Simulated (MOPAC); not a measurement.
# PM6-DH+ run of BH2SCl (SMILES SBCl)

Aim: the vertical ionisation energy of BH2SCl at PM6-DH+, from 2 runs. 

The results are computed with MOPAC 23.2.5.

3 further runs of the same task are left out: 3 set aside as unsound or not needed.

### 1 The molecule

BH2SCl: 5 atoms, total charge 0, spin state singlet. As SMILES, `SBCl`. Geometry: optimised at PM6-DH+. This is one conformer, not always the lowest.

Bond lengths: S1–B2 1.782 Å, B2–Cl3 1.750 Å, S1–H4 1.351 Å, B2–H5 1.188 Å. Angles: S1–B2–Cl3 116.9°, S1–B2–H5 123.5°, Cl3–B2–H5 119.6°, B2–S1–H4 99.7°.

### 2 Vibrational wavenumbers at PM6-DH+

job.mop reads:

```
PM6-DH+ THERMO(298,398,100) FORCE SINGLET THREADS=1 AUX(PRECISION=6)


S -1.282375 1 -0.019189 1 -0.331395 1
B 0.418454 1 -0.204107 1 0.167933 1
Cl 0.876765 1 -1.744151 1 0.861967 1
H -1.246432 1 1.248241 1 -0.798105 1
H 1.233009 1 0.653054 1 0.052045 1
```

On the command line:

```console
$ mopac job.mop
```

job.out:

```text
MOPAC v23.2.5
PM6-DH+ CALCULATION RESULTS
[...]
           Empirical Formula: H2 S B Cl  =     5 atoms
      MOLECULAR POINT GROUP   :   Cs
[...]
 DIPOLE           X         Y         Z       TOTAL
 POINT-CHG.     0.262    -2.609    -0.000     2.623
 HYBRID        -0.467     0.616     0.000     0.774
 SUM           -0.205    -1.993    -0.000     2.004
          GRADIENT NORM =   0.01028
[...]
          ZERO POINT ENERGY      14.516 KCAL/MOL
[...]
 FREQUENCY           215.32         S 1 -- B 2         +32.9% (213.9%)     10.8%
[...]
 FREQUENCY           337.45         S 1 -- H 4         +81.3% ( 92.6%)      0.0%
[...]
 FREQUENCY           902.63         B 2 -- H 5         +37.8% ( 81.5%)     52.7%
[...]
 FREQUENCY           980.24         B 2 -- H 5         +60.5% ( 96.7%)      0.0%
[...]
 FREQUENCY          2682.86         S 1 -- H 4         +99.7% (100.0%)    100.0%
[...]
 FREQUENCY          2876.12         B 2 -- H 5         +98.1% (100.0%)    100.0%
[...]
   TEMP. (K)   PARTITION FUNCTION   H.O.F.    ENTHALPY  HEAT CAPACITY ENTROPY
                                   KCAL/MOL   CAL/MOLE    CAL/K/MOL  CAL/K/MOL
 298.00  VIB.     0.2168D+01                   831.0790     6.6987     4.3269
         ROT.     0.4462D+05                   888.2803     2.9808    24.2557
         INT.     0.9675D+05                  1719.3593     9.6795    28.5826
         TRA.     0.6962D+27                  1480.4672     4.9680    39.0632
         TOT.                      -34.361    3199.8265    14.6475    67.6458
 298.00  VIB.     0.2168D+01                   831.0790     6.6987     4.3269
         ROT.     0.4462D+05                   888.2803     2.9808    24.2557
[...]
           FORCE CONSTANT IN CARTESIAN COORDINATES (Millidynes/A)
    ATOM   CHEMICAL       X               Y               Z
   NUMBER   SYMBOL  FORCE CONSTANT  FORCE CONSTANT  FORCE CONSTANT
      1       S        3.651513        4.513311        0.139441
      2       B        5.133747        5.859970        1.023414
      3      Cl        0.958005        3.010952        0.103698
      4       H        0.438128        4.014823        0.061741
      5       H        1.708773        3.341804        0.201932
[...]
 * JOB ENDED NORMALLY *
[...]
```

Run time: 0.18 s. Hardware: 1 thread of Arm Neoverse N1, shared host.

### 3 The doublet cation: the energy at PM6-DH+

input.mop reads:

```
UHF DISP DOUBLET CHARGE=1 1SCF PM6-DH+ AUX(PRECISION=6) T=10M THREADS=1
BClH2S

S     -1.282375 +1    -0.019189 +1    -0.331395 +1
B      0.418454 +1    -0.204107 +1     0.167933 +1
Cl     0.876765 +1    -1.744151 +1     0.861967 +1
H     -1.246432 +1     1.248241 +1    -0.798105 +1
H      1.233009 +1     0.653054 +1     0.052045 +1
```

On the command line:

```console
$ mopac input.mop
```

input.out, cut to the lines that bear on the results:

```text
MOPAC v23.2.5
PM6-DH+ CALCULATION RESULTS
[...]
           Empirical Formula: H2 S B Cl  =     5 atoms
      MOLECULAR POINT GROUP   :   Cs
[...]
     SCF FIELD WAS ACHIEVED
[...]
                              SUM =        187.84220 KCAL/MOL = FINAL HEAT OF FORMATION
          TOTAL ENERGY            =       -503.07268 EV
          ELECTRONIC ENERGY       =      -1115.44592 EV
          CORE-CORE REPULSION     =        612.37324 EV
          COSMO AREA              =        102.26 SQUARE ANGSTROMS
          COSMO VOLUME            =         87.44 CUBIC ANGSTROMS
          IONIZATION POTENTIAL    =         15.569116 EV
          ALPHA SOMO LUMO (EV)    =        -15.759 -6.737
          BETA  SOMO LUMO (EV)    =        -15.569 -9.320
          NO. OF ALPHA ELECTRONS  =          9
          NO. OF BETA  ELECTRONS  =          8
          MOLECULAR WEIGHT        =         80.3388         POINT GROUP:  Cs
[...]
                             CARTESIAN COORDINATES
   1    S       -1.282375000    -0.019189000    -0.331395000
   2    B        0.418454000    -0.204107000     0.167933000
   3   Cl        0.876765000    -1.744151000     0.861967000
   4    H       -1.246432000     1.248241000    -0.798105000
   5    H        1.233009000     0.653054000     0.052045000
           Empirical Formula: H2 S B Cl  =     5 atoms
      MOLECULAR POINT GROUP   :   Cs
[...]
              NET ATOMIC CHARGES AND DIPOLE CONTRIBUTIONS
  ATOM NO.   TYPE          CHARGE      No. of ELECS.   s-Pop       p-Pop       d-Pop
    1          S           0.493792        5.5062     1.88465     3.43383     0.18772
    2          B           0.121207        2.8788     1.12235     1.75644
    3         Cl           0.075071        6.9249     1.99306     4.92865     0.00322
    4          H           0.191444        0.8086     0.80856
    5          H           0.118486        0.8815     0.88151
 DIPOLE           X         Y         Z       TOTAL
 POINT-CHG.    -2.596     4.477    -2.337     5.679
 HYBRID        -0.521    -0.552     0.075     0.763
 SUM           -3.117     3.925    -2.262     5.499
[...]
                    (S**2)  =    0.763489
[...]
 * JOB ENDED NORMALLY *
[...]
```

It took 0.04 s on 1 thread of Arm Neoverse N1, shared host.

### 4 Results

At PM6-DH+:

| quantity | value |
| --- | --- |
| run 2, PM6-DH+: heat of formation | -34.4 kcal/mol |
| run 2, PM6-DH+: lowest harmonic wavenumber | 215 cm⁻¹ |
| run 2, PM6-DH+: highest harmonic wavenumber | 2876 cm⁻¹ |
| run 2, PM6-DH+: zero-point energy | 60.7 kJ/mol |
| doublet cation: total energy | -18.48758 Eh |
| doublet cation: HOMO energy (over α and β) | -15.57 eV |
| doublet cation: LUMO energy (over α and β) | -9.32 eV |
| doublet cation: dispersion energy | -0.43 kJ/mol |
| doublet cation: heat of formation | 187.8 kcal/mol |
| doublet cation: ⟨S²⟩ | 0.763 |
| vertical ionisation energy (to the doublet cation) | 9.636 eV |

In words: Removing an electron at fixed nuclei costs 9.64 eV (930 kJ/mol). All 9 modes (run 2, PM6-DH+) are real, so the shape is a minimum at this level.
